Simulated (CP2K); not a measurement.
**CHCl2F (dichlorofluoromethane) at MP2/def2-SVPD**

Aim: the energy change on altering one bond length of CHCl2F (dichlorofluoromethane) at MP2/def2-SVPD, from 2 runs. 

The calculation is run with CP2K 2026.2.

## 1. The system as given

CHCl2F: 5 atoms, total charge 0, spin state singlet. SMILES: `FC(Cl)Cl`. The coordinates come from a PBE0-D4/def2-TZVP relaxation.

Bond lengths: F1–C2 1.340 Å, C2–Cl3 1.759 Å, C2–Cl4 1.759 Å, C2–H5 1.088 Å. Angles: F1–C2–Cl3 109.4°, F1–C2–Cl4 109.4°, Cl3–C2–Cl4 111.6°, F1–C2–H5 109.7°, Cl3–C2–H5 108.4°, Cl4–C2–H5 108.4°.

## 2. A single-point energy at MP2/def2-SVPD

calc.inp reads:

```
&global
    project_name calc
    run_type ENERGY
    print_level MEDIUM
&end global
&force_eval
    method QUICKSTEP
    &dft
        basis_set_file_name ./def2_svpd.basis
        potential_file_name POTENTIAL
        &qs
            method GAPW
            eps_default 1.0E-10
        &end qs
        # real-space grids
        &mgrid
            cutoff 280
            rel_cutoff 50
            ngrids 4
        &end mgrid
        &poisson
            periodic NONE
            poisson_solver MULTIPOLE
        &end poisson
        &scf
            scf_guess ATOMIC
            eps_scf 1.0E-06
            max_scf 50
            &ot
                minimizer DIIS
                preconditioner FULL_ALL
            &end ot
            &outer_scf
                eps_scf 1.0E-06
                max_scf 10
            &end outer_scf
        &end scf
        # functional
        &xc
            &xc_functional NONE
            &end xc_functional
            &hf
                fraction 1
                &screening
                    eps_schwarz 1.0E-10
                &end screening
                &memory
                    max_memory 1050
                &end memory
            &end hf
            &wf_correlation
                &mp2
                    method DIRECT_CANONICAL
                &end mp2
                memory 900
            &end wf_correlation
        &end xc
        &print
            &moments
                periodic F
                reference COM
                max_moment 1
            &end moments
            &mo_cubes
                nlumo 3
                nhomo -1
                write_cube F
            &end mo_cubes
            &lowdin ON
            &end lowdin
            &hirshfeld OFF
            &end hirshfeld
        &end print
    &end dft
    # atoms, cell and kinds
    &subsys
        # vacuum box
        &cell
            abc 11.2 10.6 11
            periodic NONE
        &end cell
        &coord
            SCALED T
            F    0.43211161   0.50214151   0.60897727
            C    0.48541518   0.49901887   0.49991364
            Cl   0.61519196   0.40598113   0.50865909
            Cl   0.38480804   0.44009434   0.39102273
            H    0.51114732   0.59401887   0.47325909
        &end coord
        &kind F
            basis_set def2-SVPD
            potential ALL
            lebedev_grid 194
            radial_grid 100
        &end kind
        &kind C
            basis_set def2-SVPD
            potential ALL
            lebedev_grid 194
            radial_grid 100
        &end kind
        &kind Cl
            basis_set def2-SVPD
            potential ALL
            lebedev_grid 194
            radial_grid 100
        &end kind
        &kind H
            basis_set def2-SVPD
            potential ALL
            lebedev_grid 194
            radial_grid 100
        &end kind
    &end subsys
&end force_eval
```

Run with:

```bash
$ OMP_NUM_THREADS=1 cp2k.psmp -i calc.inp > calc.out 2>&1
```

The log of the run:

```text
CP2K| version string:                                       CP2K version 2026.2
[...]
 GLOBAL| Method name                                                        CP2K
[...]
 GLOBAL| Run type                                                         ENERGY
[...]
 DFT| Spin restricted Kohn-Sham (RKS) calculation                            RKS
 DFT| Multiplicity                                                             1
[...]
 DFT| Charge                                                                   0
[...]
 QS| Method:                                                                GAPW
[...]
 QS| Density cutoff [a.u.]:                                                140.0
[...]
 QS| Relative density cutoff [a.u.]:                                        25.0
[...]
                             - Atoms:                                          5
[...]
                             - Spherical basis functions:                    105
[...]
 Number of electrons:                                                         50
[...]
     1 OT DIIS     0.15E+00    5.8     0.54577160      -985.5699450123 -9.86E+02
[...]
     6 OT DIIS     0.15E+00    0.7     0.00000037     -1056.4874155584 -2.52E-10
  *** SCF run converged in     6 steps ***
[...]
  Overlap energy of the core charge distribution:               0.00000098817659
  Self energy of the core charge distribution:               -532.77146305613724
  Core Hamiltonian energy:                                   -542.76497783425805
  Hartree energy:                                             130.55863180252948
  Exchange-correlation energy:                                  0.00000000000000
  Hartree-Fock Exchange energy:                               -70.67371592288893
[...]
                     Mulliken Population Analysis
 #  Atom  Element  Kind  Atomic population                           Net charge
       1     F        1          9.525783                             -0.525783
       2     C        2          4.853129                              1.146871
       3     Cl       3         17.384315                             -0.384315
       4     Cl       3         17.384332                             -0.384332
       5     H        4          0.852441                              0.147559
 # Total charge                             50.000000                  0.000000
[...]
  Dipole moment [Debye]
    X=  0.4853145E+00 Y=  0.1227487E+01 Z= -0.6211955E+00  Total=      1.4588141
[...]
 WARNING : did not converge in ot_eigensolver
 number of iterations          299  exceeded maximum
 current gradient / target gradient   5.0136679581334203E-004  /    1.0000000000000001E-005
[...]
 HOMO - LUMO gap [eV] :   15.160984
[...]
 ENERGY| Total FORCE_EVAL ( QS ) energy [hartree]          -1057.142451394619002
[...]
```

It took 50 s on 1 thread of Arm Neoverse V1, shared host; peak memory 0.71 GiB.

## 3. The distorted shape at the same level

molecule.inp reads:

```
&FORCE_EVAL
   METHOD QUICKSTEP
   &DFT
      BASIS_SET_FILE_NAME ./def2_svpd.basis
      POTENTIAL_FILE_NAME POTENTIAL
      &QS
         METHOD GAPW
         EPS_DEFAULT 1.0E-10
      &END QS
      &MGRID
         CUTOFF 280
         REL_CUTOFF 50
         NGRIDS 4
      &END MGRID
      &POISSON
         PERIODIC NONE
         POISSON_SOLVER MULTIPOLE
      &END POISSON
      &SCF
         SCF_GUESS ATOMIC
         EPS_SCF 1.0E-07
         MAX_SCF 150
         ADDED_MOS 5
         &DIAGONALIZATION
            ALGORITHM STANDARD
         &END DIAGONALIZATION
         &MIXING
            METHOD DIRECT_P_MIXING
            ALPHA 0.4
         &END MIXING
      &END SCF
      &XC
         &XC_FUNCTIONAL NONE
         &END XC_FUNCTIONAL
         &HF
            FRACTION 1
            &SCREENING
               EPS_SCHWARZ 1.0E-10
            &END SCREENING
            &MEMORY
               MAX_MEMORY 1050
            &END MEMORY
         &END HF
         &WF_CORRELATION
            &MP2
               METHOD DIRECT_CANONICAL
            &END MP2
            MEMORY 900
         &END WF_CORRELATION
      &END XC
      &PRINT
         &MOMENTS
            PERIODIC F
            REFERENCE COM
            MAX_MOMENT 1
         &END MOMENTS
         &MO ON
            ENERGIES T
            OCCUPATION_NUMBERS T
            NDIGITS 6
            &EACH
               QS_SCF 0
            &END EACH
            ADD_LAST NUMERIC
         &END MO
         &LOWDIN ON
         &END LOWDIN
         &HIRSHFELD OFF
         &END HIRSHFELD
      &END PRINT
   &END DFT
   &SUBSYS
      &CELL
         ABC 11.2 10.6 11.6
         PERIODIC NONE
      &END CELL
      &COORD
         UNIT bohr
         F     -1.6801857     0.2816656     3.4587336
         C      0.0120942     0.1878388     0.0580146
         Cl     2.7588112    -1.6758091     0.2398062
         Cl    -2.1172492    -0.9924842    -2.2054994
         H      0.5567133     2.0907930    -0.4960531
      &END COORD
      &TOPOLOGY
         &CENTER_COORDINATES
         &END CENTER_COORDINATES
      &END TOPOLOGY
      &KIND F
         BASIS_SET def2-SVPD
         POTENTIAL ALL
         LEBEDEV_GRID 194
         RADIAL_GRID 100
      &END KIND
      &KIND C
         BASIS_SET def2-SVPD
         POTENTIAL ALL
         LEBEDEV_GRID 194
         RADIAL_GRID 100
      &END KIND
      &KIND Cl
         BASIS_SET def2-SVPD
         POTENTIAL ALL
         LEBEDEV_GRID 194
         RADIAL_GRID 100
      &END KIND
      &KIND H
         BASIS_SET def2-SVPD
         POTENTIAL ALL
         LEBEDEV_GRID 194
         RADIAL_GRID 100
      &END KIND
   &END SUBSYS
&END FORCE_EVAL

&GLOBAL
   PROJECT_NAME molecule
   RUN_TYPE ENERGY
   PRINT_LEVEL MEDIUM
&END GLOBAL
```

Run with:

```bash
$ OMP_NUM_THREADS=1 cp2k.psmp molecule.inp > molecule.out
```

The log of the run:

```text
CP2K| version string:                                       CP2K version 2026.2
[...]
 GLOBAL| Method name                                                        CP2K
[...]
 GLOBAL| Run type                                                         ENERGY
[...]
 DFT| Spin restricted Kohn-Sham (RKS) calculation                            RKS
 DFT| Multiplicity                                                             1
[...]
 DFT| Charge                                                                   0
[...]
 QS| Method:                                                                GAPW
[...]
 QS| Density cutoff [a.u.]:                                                140.0
[...]
 QS| Relative density cutoff [a.u.]:                                        25.0
[...]
                             - Atoms:                                          5
[...]
                             - Spherical basis functions:                    105
[...]
 Number of electrons:                                                         50
[...]
     1 P_Mix/Diag. 0.40E+00    5.7     0.46395290     -1056.5509437008 -1.06E+03
[...]
    23 DIIS/Diag.  0.15E-06    0.7     0.00000005     -1056.3585577436 -2.27E-13
  *** SCF run converged in    23 steps ***
[...]
  Overlap energy of the core charge distribution:               0.00000097205157
  Self energy of the core charge distribution:               -532.77146305613724
  Core Hamiltonian energy:                                   -543.40814486670445
  Hartree energy:                                             131.28782924145321
  Exchange-correlation energy:                                  0.00000000000000
  Hartree-Fock Exchange energy:                               -70.43980734852485
[...]
                     Mulliken Population Analysis
 #  Atom  Element  Kind  Atomic population                           Net charge
       1     F        1          9.560709                             -0.560709
       2     C        2          5.118341                              0.881659
       3     Cl       3         17.270927                             -0.270927
       4     Cl       3         17.270792                             -0.270792
       5     H        4          0.779231                              0.220769
 # Total charge                             50.000000                 -0.000000
[...]
  Dipole moment [Debye]
    X=  0.2083077E+01 Y=  0.4532885E+00 Z= -0.4018345E+01  Total=      4.5488214
[...]
 ENERGY| Total FORCE_EVAL ( QS ) energy [hartree]          -1057.047390890835459
[...]
```

Run time: 27 s. Hardware: 1 thread of Arm Neoverse V1, shared host; peak memory 0.71 GiB.

## 4. What came out

Level: MP2/def2-SVPD.

| quantity | value |
| --- | --- |
| first shape: total energy | -1057.14245 Eh |
| first shape: dipole moment (of the density that the program reports) | 1.46 D |
| first shape: HOMO energy (Hartree–Fock orbitals) | -12.63 eV |
| first shape: LUMO energy (Hartree–Fock orbitals) | 2.53 eV |
| first shape: HOMO–LUMO gap (Hartree–Fock orbitals) | 15.16 eV |
| first shape: correlation energy | -655.0 mEh |
| distorted shape: total energy | -1057.04739 Eh |
| distorted shape: dipole moment (of the density that the program reports) | 4.55 D |
| distorted shape: HOMO energy (Hartree–Fock orbitals) | -13.33 eV |
| distorted shape: LUMO energy (Hartree–Fock orbitals) | 0.09 eV |
| distorted shape: HOMO–LUMO gap (Hartree–Fock orbitals) | 13.42 eV |
| distorted shape: correlation energy | -688.8 mEh |
| energy change with the F1–C2 bond stretched from 1.340 to 2.011 Å | 2.587 eV |

What this shows: With the F1–C2 bond stretched from 1.340 to 2.011 Å the energy rises by 2.59 eV (250 kJ/mol). The first shape isn't relaxed at this level, so the change isn't measured from a minimum.
